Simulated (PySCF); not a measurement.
Gas-phase reaction: 4 CH₃ + C₄H₈ (1-butene) → 2 C₄H₁₀ (n-butane)

Method: PySCF energies (xtb for GFN2) plus ideal-gas RRHO corrections (1 bar). 'Table' is the NASA 1993 thermochemical table (part measured, part estimated). † marks an energy on the PBE0/def2-TZVP geometry and frequencies; other levels use their own. MP2 and CCSD(T) freeze the core. Open shells (unrestricted): CH₃ (multiplicity 2); the rest are closed-shell singlets. GFN2 has no spin-polarisation term. B3LYP is the form with VWN-RPA correlation. MP2 isn't extrapolated to the basis-set limit. CCSD(T) isn't extrapolated to the basis-set limit.

| level | ΔH°(298 K), kJ |
|---|---|
| table | -838.6 |
| B3LYP/def2-TZVP† | ? |
| CCSD(T)/def2-SVP† | -839.4 |
| GFN2-xTB | -1166.2 |
| MP2/def2-SVP† | -875.0 |
| MP2/def2-TZVPP† | -864.4 |
| PBE0/def2-SVP† | ? |
| PBE0/def2-TZVP | ? |
| ωB97M-V/def2-TZVP† | ? |

Q: Fill in the missing entries.

A: 
- B3LYP/def2-TZVP†, ΔH°(298 K), kJ: -770.2
- PBE0/def2-SVP†, ΔH°(298 K), kJ: -872.5
- PBE0/def2-TZVP, ΔH°(298 K), kJ: -829.7
- ωB97M-V/def2-TZVP†, ΔH°(298 K), kJ: -850.4
